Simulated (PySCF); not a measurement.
# Substituent chemical shifts

Parent skeleton `[CH3:1][NH3+:2]`; one hydrogen on atom 1 is replaced by X. Hydrogens on one atom are averaged.

[PySCF 2.14.0 with density-fitted response routines: geometry: GFN2-xTB; σ from GIAO-PBE0/pcSseg-1; relativity neglected; fast rotation and ring inversion assumed for equivalent nuclei; one conformer; no solvent]

Shifts are taken against calculated references (same method and geometry level): $^{13}$C (σref 186.93) and $^{1}$H (σref 31.72) against TMS; NH3 for $^{15}$N (σref 267.73).

Parent (X = H): C1 31.7, N2 46.5, H(C1) 3.66 ppm. Effects are Δδ = δ(X) − δ(H), positive for deshielding.

(1) Give Δδ (ppm) for X = CH3, ethynyl, cPr.

(2) Which position responds most, and to which substituents?

Results:

(1) 
```csv
X,SMILES,C1,N2,H(C1)
CH3,CC[NH3+],+13.6,+17.2,+0.15
ethynyl,C#CC[NH3+],+7.4,+17.6,+1.01
cPr,[NH3+]CC1CC1,+23.9,+17.6,-0.22
```

(2) C1: from +7.4 ppm with ethynyl to +23.9 ppm with cPr.

Experimental scales use liquid or dissolved standards, which lie at an offset from isolated NH3 (liquid NH3: subtract about 20 ppm).

Timing: 4 timed runs behind this (PBE0/pcSseg-1 NMR shielding; inputs of 8 to 15 atoms) needed 2.2 to 16 s of wall time each, on one thread of Arm Neoverse V2 or Intel Xeon 6975P-C (where recorded). Some hosts were shared with other jobs.
